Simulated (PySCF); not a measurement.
## Calculated properties of `COC[C@@H](F)Cl`

Compound: C₃H₆ClFO.
Structure used (PBE0-D3(BJ)/def2-SVP), in Å, numbered top down from 1:
```xyz
12
C3H6ClFO angstrom
C     -1.8530    0.3741    0.2263
O     -0.7243    0.0524   -0.5273
C      0.4217   -0.1205    0.2370
C      1.5757   -0.3541   -0.7072
F      1.8149    0.7524   -1.4391
Cl     3.0305   -0.7694    0.2367
H     -1.7267    1.3298    0.7716
H     -2.7001    0.4740   -0.4656
H     -2.0943   -0.4131    0.9678
H      0.6559    0.7728    0.8512
H      0.3403   -0.9877    0.9222
H      1.3748   -1.1935   -1.3902
```

Structural features include: ether, C–F bond and C–Cl bond.

**PBE0-D3(BJ)/def2-SVP geometry optimisation, gas phase (PySCF)**

| Item | Value |
| --- | --- |
| Point group | C1 |
| Rotational constants A, B, C | 6.523, 1.397, 1.205 GHz |

CAM-B3LYP/def2-SVPD ground state, ΔSCF and vertical TDDFT (core frozen in the response) (PySCF):

| Property | Result |
| --- | --- |
| Dipole moment | 2.64 D |
| HOMO energy | -9.51 eV |
| LUMO energy | 1.17 eV |
| HOMO–LUMO gap | 10.68 eV |
| Lowest singlet excitation | 7.41 eV (167 nm, f = 0.022) |
| Strongest line among the 10 lowest singlet transitions | S10 at 9.17 eV (135 nm, f = 0.043) |
| Lowest triplet excitation (Tamm–Dancoff) | 6.84 eV |
| Static isotropic polarisability | 58.8 au |
| Vertical ionisation energy | 10.48 eV |
| Electronic spatial extent ⟨r²⟩ about the centre of nuclear charge | 929 bohr² |

KT3/pcSseg-2 ground state and GIAO shieldings, non-relativistic (PySCF):

| Quantity | Value |
| --- | --- |
| 13C chemical shifts (computed TMS as zero) by class | 108.8 (C4), 80.6 (C3), 61.0 (C1) ppm |
| 1H chemical shifts (computed TMS as zero) by class | 6.34 (H12), 3.50 (H11), 3.46 (H10), 3.40 (H7/H8/H9) ppm |
| Isotropic shieldings of nuclei other than C and H, by class | 290 (O2), 312 (F5), 723 (Cl6) ppm |

delta-SCF UKS SCAN, pcX-2 on the ionised atom, pcseg-1 elsewhere, spin-free X2C; 2p3/2 from a spin–orbit splitting computed afterwards within the 2p shell (PySCF):

| Quantity | Value |
| --- | --- |
| Core binding energies | Cl2p3/2 206.4 (Cl6), C1s 292.6 (C1), C1s 292.8 (C3), C1s 294.8 (C4), O1s 539.0 (O2), F1s 693.2 (F5), Cl1s 2829.0 (Cl6) eV |

Monoisotopic mass (most abundant isotopes): 112.0091 u.

The vertical singlet–triplet gap S1 − T1 is 0.57 eV (TDDFT singlet less Tamm–Dancoff triplet; S1: HOMO→LUMO, weight 0.88; T1: HOMO−1→LUMO+1, weight 0.47, beside HOMO−1→LUMO, weight 0.32). The principal polarisabilities are 50.5, 53.6 and 72.3 au; their mean is the isotropic value. The 10 singlets span 7.41 to 9.17 eV, and their oscillator strengths add up to 0.21. The dipole equals about 8.8 × 10⁻³⁰ C·m (1 D = 3.33564 × 10⁻³⁰ C·m).

 NMR classes are plain means over equivalent atoms (diastereotopic ones count apart unless rotation or inversion swaps them), as if these changed places fast; in this geometry the members of some classes differ.

One conformer stands for the species.

Cost: 4 timed runs behind this (inputs of 12 atoms) needed 39 to 96 s of wall time each, on one thread of Arm Neoverse V2. Of these: PBE0-D3(BJ)/def2-SVP geometry optimisation, 39 s; KT3/pcSseg-2 NMR shielding, 50 s; TDDFT CAM-B3LYP/def2-SVPD, 96 s. This isn't a like-for-like benchmark. The hosts were shared, so the times are rough.
